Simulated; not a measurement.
in.yaml

```yaml
crystal:
  periodic: [false, false, false]
  atoms:
    - {symbol: Si, position_ang: [0.000000, 0.000000, 0.000000]}
    - {symbol: P, position_ang: [0.000000, 0.000000, 2.216600]}
basis:
  gaussian: {orbitals: cc-pVDZ}
total_charge: 1
magnetization: {spin_polarized: false, initial_magnetization: 4}
correlation: {method: bccd_t, electrons: valence}
accuracy: high
output: {forces: true}
```

```sh
$ dft run in.yaml --threads 1 --pin off --events-out ev --progress --plain --max-ram 2393MiB
```

Roughly how long does this take on 1 thread of Arm Neoverse V2, shared host, and how much host memory?

2.7 s wall and 0.14 GiB.

```
684 factors; integrals over basis functions are off by at most 3.6e-9 eV
mean field evaluation 1: about -17122.8424 eV, gradient 5.1e0 eV
mean field evaluation 2: about -17123.0428 eV, gradient 5.3e0 eV
mean field evaluation 4: about -17123.3830 eV, gradient 8.9e-1 eV
mean field evaluation 8: about -17123.3917 eV, gradient 3.3e-3 eV
mean field evaluation 16: about -17123.3917 eV, gradient 2.2e-8 eV
mean field evaluation 32: about -17123.3917 eV, gradient 8.3e-4 eV
mean field evaluation 64: about -17123.3826 eV, gradient 1.1e0 eV
mean field evaluation 96: about -17114.0377 eV, gradient 1.6e0 eV
mean field evaluation 128: about -17119.4738 eV, gradient 3.0e-1 eV
mean field evaluation 160: about -17119.4300 eV, gradient 1.9e0 eV
mean field -17123.39174709 eV, -629.2730400536 hartree, gradient 3.5e-8 eV, S^2 6.000000; 5 other end points of the search recorded, 0 dependent functions left out
...
cycle  13  -4.14138561 eV  change    4.8e-6 eV  update   1.9e-6
cycle  14  -4.14138530 eV  change    3.1e-7 eV  update   4.7e-7
cycle  15  -4.14138550 eV  change   -2.1e-7 eV  update   1.6e-7
cycle  16  -4.14138547 eV  change    2.8e-8 eV  update   5.9e-8
cycle  17  -4.14138551 eV  change   -3.4e-8 eV  update   2.6e-8
cycle  18  -4.14138553 eV  change   -2.6e-8 eV  update   8.3e-8
cycle  19  -4.14138554 eV  change   -6.0e-9 eV  update   2.9e-8
cycle  20  -4.14138555 eV  change   -8.8e-9 eV  update   8.6e-9
cycle  21  -4.14138555 eV  change   7.1e-11 eV  update   2.7e-9
cycle  22  -4.14138555 eV  change  -2.1e-10 eV  update  8.7e-10
perturbative correction -0.14309920 eV, -0.0052587988 hartree
the calculation of the forces begins
Total energy: -17127.67623184 eV, -629.4304919642 hartree
Atom 0 at     0.000000     0.000000     0.000000 Å, force     0.000000     0.000000    -2.750828 eV/Å
Atom 1 at     0.000000     0.000000     2.216600 Å, force    -0.000000    -0.000000     2.750828 eV/Å
Dipole moment:     0.000000    -0.000000    -0.174000 e Å
```

Forces (eV/Å):
```
Si   0.000  0.000 -2.751
P    0.000  0.000  2.751
```
